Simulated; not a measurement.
# How the smallest direct gap on the k points sampled of SnS (Pnma, No. 62) moves with the method

No measured value is used here.

| level (code) | value (eV) | cell (Å³/atom) |
|---|---|---|
| LDA+SOC | 0.85 | 24.09 |
| PBE+SOC | 0.90 | 24.09 |
| PBEsol | (withheld) | 23.40 |
| PBEsol+SOC | 0.74 | 23.40 |
| HSE06 | (withheld) | 25.30 |
| HSE06+SOC | 1.36 | 24.09 |
| PBE0 | (withheld) | 25.42 |
| PBE0+SOC | 1.94 | 24.09 |
| G0W0@PBEsol | 1.85 | 24.54 |

Problem. Complete the blanks.

Solution. 
- PBEsol, value (eV): 0.66
- HSE06, value (eV): 1.70
- PBE0, value (eV): 2.34

At these levels the smallest gap is indirect and lower: LDA+SOC 0.70, PBE+SOC 0.74, PBEsol 0.56, PBEsol+SOC 0.63, HSE06 1.34, HSE06+SOC 1.09, PBE0 1.95, PBE0+SOC 1.63, G0W0@PBEsol 1.07 eV. Computed values are for a static lattice. Levels without +SOC have no spin–orbit coupling; the rows with and without it differ in cell too (PBEsol's only slightly) and can differ in the k points sampled, so their differences aren't spin–orbit shifts alone. PBEsol's higher gap with +SOC doesn't show that spin–orbit coupling opens the gap.  PBEsol, PBEsol+SOC, HSE06, PBE0: the relaxation could not lower the start's symmetry, so the cell can be a saddle point above a distorted one. G0W0@PBEsol: filled d or f shells below the valence bands can shift G0W0 gaps through exchange with them, which wasn't tested here. LDA+SOC, PBE+SOC, HSE06+SOC and PBE0+SOC are at one published cell (in-plane axes 3.98 and 4.33 Å), and G0W0@PBEsol is at another of clearly different shape (4.09 and 4.21 Å), so its gap differs from theirs by structure as well as by method. None of these five cells was relaxed at its level; PBEsol at the level's own equilibrium cell; PBEsol+SOC at the level's own equilibrium cell; HSE06 at the level's own equilibrium cell; PBE0 at the level's own relaxed cell. Cutoffs and k meshes differ between the levels. G0W0@PBEsol was sampled on a coarse mesh (2×4×4 at most), so its true smallest direct gap can be well below the value in the table. The hybrids' self-consistent mesh (2×6×6) is coarse too, so their direct gaps can also be somewhat too high. The program's density-functional and Hartree–Fock values are scalar-relativistic unless marked +SOC, with PAW data made under PBE.
